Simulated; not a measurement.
This geometry of CH$_{2}$NOS (6 atoms, charge -1, multiplicity 1) is a first-order saddle point.

All numbers below come from RKS PBE-D4/def2-SVP.

```xyz
6
Properties=species:S:1:pos:R:3
N -0.736 -0.124 0.117
C 0.650 0.122 0.057
O 1.250 0.314 1.131
S 1.277 0.107 -1.583
H -1.198 -0.137 1.029
H -1.243 -0.282 -0.751
```

Problem. Which two structures does it join? (They come from a converged band through this point; their orientation in space is the band's.)

Solution. No bond is made or broken. The height of N1 over the plane of its neighbours goes from -0.33 to 0.33 Å. The two ends are copies of one structure, up to a mirror image or an exchange of like atoms.

First end point:

```xyz
6
Properties=species:S:1:pos:R:3
N -0.805 0.121 0.105
C 0.628 0.160 0.053
O 1.234 0.284 1.131
S 1.266 0.058 -1.573
H -1.135 -0.265 1.000
H -1.188 -0.358 -0.716
```

Last end point:

```xyz
6
Properties=species:S:1:pos:R:3
N -0.715 -0.377 0.144
C 0.643 0.079 0.059
O 1.223 0.340 1.127
S 1.250 0.148 -1.580
H -1.183 0.001 0.979
H -1.218 -0.192 -0.729
```

Problem. How far does it lie above each of them?

Solution. 1.3 kcal/mol above the first and 1.3 kcal/mol above the second. This is the barrier of this one path; another mechanism may lie lower. Limits of this set-up: an anion without diffuse functions, the dipole of an ion depends on the origin.

The run took 2 min on 1 thread of Arm Neoverse V2, with other jobs on the host, peak memory 0.13 GiB.
